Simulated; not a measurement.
# Cohesive energy of corundum Cr2O3 at several levels of theory

No measured value is used here.

```csv
level (code),value (eV/atom),cell (Å³/atom)
LDA,?,8.86
PBE,5.50,9.72
r²SCAN,5.54,9.62
HSE06,5.11,9.61
```

Complete the blanks.


- LDA, value (eV/atom): 6.72

Spin-polarised runs: LDA (opposed moments), PBE (opposed moments), r²SCAN (opposed moments), HSE06 (opposed moments). HSE06: the free atom's electronic state is in doubt. Each level is taken at its own relaxed cell. Cutoffs and k meshes differ between the levels. The program's density-functional and Hartree–Fock values are scalar-relativistic unless marked +SOC, with PAW data made under PBE.
